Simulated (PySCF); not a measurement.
# CHFO (formyl fluoride) at 6 levels

Wanted: a comparison of 6 runs (B3LYP/STO-6G, PBE0/STO-6G, MP2/STO-6G, BCCD(T)/STO-6G, QCISD(T)/STO-6G, CCSD(T)/STO-6G) of CHFO (formyl fluoride). 

The calculation is run with PySCF 2.14.0.

## 1. The molecule

The species is CHFO (4 atoms), meant as a singlet with charge 0. As SMILES, `O=CF`. The C2–F3 distance was set to 2.939 Å, away from the relaxed value. At this shape the atoms don't form one bonded unit as the SMILES string has it.

Bond lengths: O1–C2 1.174 Å, C2–H4 1.097 Å. Angles: O1–C2–H4 127.8°.

## 2. A single-point energy at B3LYP/STO-6G (run 1)

start.xyz reads:

```xyz
4

O     -1.647282     1.592417     1.071875
C     -0.804342     1.458757     0.265755
F      0.585200    -1.091810    -0.181820
H     -0.407402     2.214357    -0.423415
```

input.py reads:

```python
from pyscf import gto, dft

mol = gto.Mole()
mol.atom = 'start.xyz'
mol.basis = 'sto-6g'
mol.verbose = 3
mol.max_memory = 1860
mol.build()

mf = dft.RKS(mol)
mf.xc = 'b3lyp'
mf.grids.level = 5
mf.conv_tol = 1e-10
mf.kernel()
if not mf.converged:
    mf = mf.newton().run(mf.mo_coeff, mf.mo_occ)

e_tot = mf.e_tot
print(f'total energy: {e_tot:.8f} hartree')
```

Run with:

```
OMP_NUM_THREADS=1 python input.py
```

Standard output:

```text
converged SCF energy = -212.533460050244
total energy: -212.53346005 hartree
```

It took 9 s on 1 thread of Arm Neoverse V1, shared host; peak memory 0.19 GiB.

## 3. A single-point energy at PBE0/STO-6G (run 2)

geometry.xyz reads:

```xyz
4
CHFO
O     -1.647282     1.592417     1.071875
C     -0.804342     1.458757     0.265755
F      0.585200    -1.091810    -0.181820
H     -0.407402     2.214357    -0.423415
```

job.py reads:

```python
from pyscf import gto, dft

mol = gto.M(
    atom='geometry.xyz',
    basis='sto-6g',
    verbose=3,
    max_memory=1860,
)

mf = dft.RKS(mol)
mf.xc = 'pbe0'
mf.conv_tol = 1e-10
mf.grids.level = 5
mf.kernel()
if not mf.converged:
    mf = mf.newton().run(mf.mo_coeff, mf.mo_occ)

etot = mf.e_tot
print('E(%s) = %.9f' % ('PBE0', etot))
```

Run with:

```
OMP_NUM_THREADS=1 python job.py
```

Standard output:

```text
SCF not converged.
SCF energy = -212.338672260935
converged SCF energy = -212.338672262238
E(PBE0) = -212.338672262
```

Run time: 9.3 s. Hardware: 1 thread of Arm Neoverse V1, shared host; peak memory 0.21 GiB.

Runs 3 to 4 aren't shown in full; the table further down has their settings and results.

## 4. The energy at QCISD(T)/STO-6G (run 5)

calc.py reads:

```python
from pyscf import gto, cc

mol = gto.M(
    atom='O -1.647282 1.592417 1.071875; C -0.804342 1.458757 0.265755; F 0.585200 -1.091810 -0.181820; H -0.407402 2.214357 -0.423415',
    verbose=3,
    basis='sto-6g',
    max_memory=1860,
)

myscf = mol.RHF()
myscf.conv_tol = 1e-10
myscf.kernel()
if not myscf.converged:
    myscf = myscf.newton().run(myscf.mo_coeff, myscf.mo_occ)

mycc = cc.QCISD(myscf, frozen=3)
mycc.kernel()
e_t = mycc.qcisd_t()
etot = mycc.e_tot + e_t
print('E = %.10f Eh' % etot)
```

Run with:

```
OMP_NUM_THREADS=1 python calc.py
```

Standard output:

```text
SCF not converged.
SCF energy = -211.468744732011
converged SCF energy = -211.468744750805
E(QCISD) = -211.8368593773789  E_corr = -0.3681146265734506
QCISD(T) correction = -0.0439871018788888
E = -211.8808464793 Eh
```

It took 1.2 s on 1 thread of Arm Neoverse V1, shared host; peak memory 0.12 GiB.

## 5. The energy at CCSD(T)/STO-6G (run 6)

job.py reads:

```python
from pyscf import gto, scf, cc

molecule = gto.M(
    atom='''
O     -1.647282     1.592417     1.071875
C     -0.804342     1.458757     0.265755
F      0.585200    -1.091810    -0.181820
H     -0.407402     2.214357    -0.423415
''',
    max_memory=1860,
    verbose=3,
    basis='sto-6g',
)

mf = scf.RHF(molecule)
mf.conv_tol = 1e-10
mf.kernel()
if not mf.converged:
    mf = mf.newton().run(mf.mo_coeff, mf.mo_occ)

mycc = cc.CCSD(mf, frozen=3)
mycc.kernel()
e_t = mycc.ccsd_t()
e_tot = mycc.e_tot + e_t
print('E(%s) = %.9f' % ('CCSD(T)', e_tot))
```

Run with:

```
OMP_NUM_THREADS=1 python job.py
```

Standard output:

```text
SCF not converged.
SCF energy = -211.468744732011
converged SCF energy = -211.468744750805
E(CCSD) = -211.8376333216154  E_corr = -0.368888570810039
CCSD(T) correction = -0.0424615532982018
E(CCSD(T)) = -211.880094875
```

Wall time 1.2 s (1 thread of Arm Neoverse V1, shared host); peak memory 0.12 GiB.

## 6. Overview of the runs

```
run            level  integration grid  frozen core orbitals  energy (Eh)  dipole moment (D) of the reference  HOMO energy (eV)  LUMO energy (eV)  wall time
  1     B3LYP/STO-6G                 5                     –  -212.533460                                2.56             -2.99             -1.33        9 s
  2      PBE0/STO-6G                 5                     –  -212.338672                                2.66             -3.09             -1.17      9.3 s
  3       MP2/STO-6G                 –                     3  -211.801692                                3.09             -4.44              1.40     0.97 s
  4   BCCD(T)/STO-6G                 –                     3  -211.878341                                   –                 –                 –        2 s
  5  QCISD(T)/STO-6G                 –                     3  -211.880846                                3.09             -4.44              1.40      1.2 s
  6   CCSD(T)/STO-6G                 –                     3  -211.880095                                3.09             -4.44              1.40      1.2 s
```

## 7. Summary of results

```
                                          quantity          value
                               run 6: total energy  -211.88009 Eh
       run 6: dipole moment (Hartree–Fock density)         3.09 D
        run 6: HOMO energy (Hartree–Fock orbitals)       -4.44 eV
        run 6: LUMO energy (Hartree–Fock orbitals)        1.40 eV
      run 6: HOMO–LUMO gap (Hartree–Fock orbitals)        5.84 eV
run 6: correlation energy (3 core orbitals frozen)     -411.4 mEh
                             run 6: (T) correction     -42.46 mEh
                              run 6: T1 diagnostic          0.037
```

**Reading.** Totals of different functionals can't be ranked against each other. In runs 5, 6 the T1 diagnostic is large, so a single reference may not serve. In runs 1, 2, 3, 4, 5, 6 the basis is minimal, so dipoles, gaps and forces are rough. All runs together took 24 s, the longest 9.3 s.
